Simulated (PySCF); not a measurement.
PySCF input:

```python
from pyscf import gto, scf, mp, cc as ccmod

mol = gto.M(
    atom='''
    Cl    0.00000000    0.00000000    0.00000000
    ''',
    basis='cc-pvdz',
    charge=0,
    spin=1,
    symmetry='D2h',
    verbose=4,
)

mf = scf.UHF(mol)
mf.conv_tol = 1e-10
mf.max_cycle = 100
mf.kernel()
mp2 = mp.MP2(mf, frozen=5).run()
cc = ccmod.CCSD(mf, frozen=5)
cc.max_cycle = 100
cc.kernel()
et = cc.ccsd_t()
print(f'E(CCSD(T)) = {cc.e_tot + et:.9f}')
```

Task: What final total energy does it print?

Result: -459.59889 Eh (CCSD(T)/cc-pVDZ).
